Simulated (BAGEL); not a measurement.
# HF/3-21G (density fitting with qzvpp-jkfit) run of BFH2 (BH2F)

Aim: the energy change on altering one bond length of BFH2 (BH2F) at HF/3-21G (density fitting with qzvpp-jkfit), from 2 runs. 

The results are computed with BAGEL 1.2.2.

### 1 The molecule

The species is BFH2 (4 atoms), typed as a singlet with charge 0. SMILES: `[H]B([H])F`. Geometry: a GFN2-xTB relaxation, a rough one for these elements and not checked as a minimum.

Bond lengths: B1–F4 1.306 Å, B1–H2 1.171 Å, B1–H3 1.171 Å. Angles: H2–B1–F4 117.3°, H3–B1–F4 117.3°, H2–B1–H3 125.4°.

### 2 A single-point energy at HF/3-21G (density fitting with qzvpp-jkfit)

input.json

```json
{ "bagel": [

{
  "title": "molecule",
  "basis": "3-21g",
  "df_basis": "qzvpp-jkfit",
  "angstrom": true,
  "geometry": [
    { "atom": "B", "xyz": [    0.029990,    0.049200,    0.000600 ] },
    { "atom": "H", "xyz": [    1.198420,   -0.033970,    0.015630 ] },
    { "atom": "H", "xyz": [   -0.578270,    1.050180,   -0.019450 ] },
    { "atom": "F", "xyz": [   -0.650140,   -1.065400,    0.003230 ] }
  ]
},
{ "title": "hf" },
{ "title": "print", "file": "orbitals.molden", "orbitals": true }

]}
```

Started as:

```console
$ BAGEL_NUM_THREADS=1 BAGEL input.json > input.out
```

Log:

```text
* using 1 threads per process

  ===============================================================
  ===============================================================

  *** Geometry ***

  { "atom" : "B", "xyz" : [      0.056673,      0.092975,      0.001134 ] },
  { "atom" : "H", "xyz" : [      2.264686,     -0.064194,      0.029536 ] },
  { "atom" : "H", "xyz" : [     -1.092772,      1.984553,     -0.036755 ] },
  { "atom" : "F", "xyz" : [     -1.228587,     -2.013314,      0.006104 ] },

  Number of auxiliary basis functions:      188

  Since a DF basis is specified, we compute 2- and 3-index integrals:
    o Being stored without compression. Storage requirement is 0.001 GB

  Number of basis functions:       22
  Number of electrons      :       16

    * METHOD: MOLECULE                             0.03

  *** RHF ***

  === Nuclear Repulsion ===
    27.5083481709

      * DIIS with orbital gradients will be used.

  === RHF iteration (3-21g) ===
      0       -124.57604924          0.04311714           0.00
      1       -124.62519547          0.02589660           0.00
      2       -124.64435407          0.00236827           0.00
      3       -124.64470301          0.00020984           0.00
      4       -124.64470695          0.00003439           0.00
      5       -124.64470707          0.00000742           0.00
      6       -124.64470708          0.00000136           0.00
      7       -124.64470708          0.00000035           0.00
      8       -124.64470708          0.00000009           0.00
      9       -124.64470708          0.00000003           0.00
     10       -124.64470708          0.00000001           0.00
    * SCF iteration converged.

    * Permanent dipole moment:
           (   -0.198721,    -0.325775,    -0.000516) a.u.

    * METHOD: HF                                   0.05

    * METHOD: PRINT                                0.00

  ===============================================================
```

Wall time 0.2 s (1 thread of Arm Neoverse V1, shared host).

### 3 The distorted shape

hf.json

```json
{ "bagel" : [

{
  "title" : "molecule",
  "basis" : "3-21g",
  "df_basis" : "qzvpp-jkfit",
  "angstrom" : true,
  "geometry" : [
    { "atom" : "B", "xyz" : [   -1.372164,    0.149007,   -0.017436 ] },
    { "atom" : "H", "xyz" : [    1.198420,   -0.033970,    0.015630 ] },
    { "atom" : "H", "xyz" : [   -1.980424,    1.149987,   -0.037486 ] },
    { "atom" : "F", "xyz" : [   -2.052294,   -0.965593,   -0.014806 ] }
  ]
},
{
  "title" : "hf"
},
{
  "title" : "print",
  "file" : "orbitals.molden",
  "orbitals" : true
}

]}
```

Started as:

```console
$ BAGEL_NUM_THREADS=1 BAGEL hf.json > hf.out
```

Log:

```text
* using 1 threads per process

  ===============================================================
  ===============================================================

  *** Geometry ***

  { "atom" : "B", "xyz" : [     -2.593014,      0.281582,     -0.032949 ] },
  { "atom" : "H", "xyz" : [      2.264686,     -0.064194,      0.029536 ] },
  { "atom" : "H", "xyz" : [     -3.742459,      2.173160,     -0.070838 ] },
  { "atom" : "F", "xyz" : [     -3.878274,     -1.824706,     -0.027979 ] },

  Number of auxiliary basis functions:      188

  Since a DF basis is specified, we compute 2- and 3-index integrals:
    o Being stored without compression. Storage requirement is 0.001 GB

  Number of basis functions:       22
  Number of electrons      :       16

    * METHOD: MOLECULE                             0.03

  *** RHF ***

  === Nuclear Repulsion ===
    25.3366684432

      * DIIS with orbital gradients will be used.

  === RHF iteration (3-21g) ===
      0       -124.34389284          0.04867544           0.00
      1       -124.42265413          0.03010609           0.00
      2       -124.45086769          0.00355580           0.00
      3       -124.45175891          0.00090508           0.00
      4       -124.45182970          0.00021971           0.00
      5       -124.45183420          0.00003861           0.00
      6       -124.45183435          0.00000646           0.00
      7       -124.45183435          0.00000118           0.00
      8       -124.45183435          0.00000051           0.00
      9       -124.45183435          0.00000009           0.00
     10       -124.45183435          0.00000002           0.00
     11       -124.45183435          0.00000001           0.00
    * SCF iteration converged.

    * Permanent dipole moment:
           (    0.695291,    -0.388560,     0.011718) a.u.

    * METHOD: HF                                   0.05

    * METHOD: PRINT                                0.00

  ===============================================================
```

Run time: 0.2 s. Hardware: 1 thread of Arm Neoverse V1, shared host.

### 4 What came out

At HF/3-21G (density fitting with qzvpp-jkfit):

```
                                                         quantity          value
                                        first shape: total energy  -124.64471 Eh
                                       first shape: dipole moment         0.97 D
                                         first shape: HOMO energy      -13.24 eV
                                         first shape: LUMO energy        3.12 eV
                                       first shape: HOMO–LUMO gap       16.35 eV
                                    distorted shape: total energy  -124.45183 Eh
                                   distorted shape: dipole moment         2.02 D
                                     distorted shape: HOMO energy       -8.73 eV
                                     distorted shape: LUMO energy        0.92 eV
                                   distorted shape: HOMO–LUMO gap        9.66 eV
energy change with the B1–H2 bond stretched from 1.171 to 2.577 Å       5.248 eV
```

In words: One bond (distorted shape) is far stretched, which a spin-restricted single reference describes badly; a broken-symmetry solution may lie lower. With the B1–H2 bond stretched from 1.171 to 2.577 Å the energy rises by 5.25 eV (506 kJ/mol). The first shape isn't relaxed at this level, so the change isn't measured from a minimum. A restricted reference can't describe the breaking bond well at this length.
